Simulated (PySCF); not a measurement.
Gas-phase reaction: SiH₂ + 2 FO → SiF₂(OH)₂

Method: PySCF energies (xtb for GFN2) plus ideal-gas RRHO corrections (1 bar). † marks an energy on the PBE0/def2-TZVP geometry and frequencies; other levels use their own. MP2 and CCSD(T) freeze the core. 6-31G* has spherical d functions here. Open shells (unrestricted): FO (multiplicity 2, electronic degeneracy 4); the rest are closed-shell singlets. GFN2 has no spin-polarisation term. Spin-orbit splitting is ignored; it lowers the true energy and changes the entropy of FO. No R ln 2 is added for the mirror-image form of SiF₂(OH)₂. SiF₂(OH)₂: computed as isolated molecules; such fragments, hydroxides, amides, oligomers or adducts are transient or little studied in the gas. MP2 isn't extrapolated to the basis-set limit; its ΔH°(298 K) is -1947.6 kJ in def2-SVP and -2073.5 kJ in def2-TZVPP. CCSD(T) isn't extrapolated to the basis-set limit; its ΔH°(298 K) is -1811.4 kJ in def2-SVP and -1935.8 kJ in def2-TZVPP. The harmonic model lacks anharmonicity and excited electronic states, which grow with temperature; levels with a mode under 35 cm⁻¹ are left out. Internal rotation in SiF₂(OH)₂ is treated as a harmonic vibration of one conformer, which makes the entropy rough.

```tsv
level	ΔE electronic, kJ	ΔH°(298 K), kJ	ΔS°(298 K), J/K	ΔG°(1000 K), kJ
CCSD(T)/def2-SVP†	-1850	-1811	-316	-1500
CCSD(T)/def2-TZVPP†	-1975	-1936	-316	-1625
GFN2-xTB	-1977	-1943	-305	-1644
HF/6-31G*	-1779	-1739	-314	-1429
HF/def2-TZVP†	-1864	-1825	-316	-1514
MP2/def2-SVP†	-1986	-1948	-316	-1637
PBE/def2-SVP	-1793	-1755	-312	-1448
r2SCAN/def2-TZVP†	-1953	-1914	-316	-1603
ωB97X-V/def2-TZVP†	-1937	-1899	-316	-1588
```
ΔH° is lowest at MP2/def2-SVP† and highest at HF/6-31G*. No reference value is set beside these.
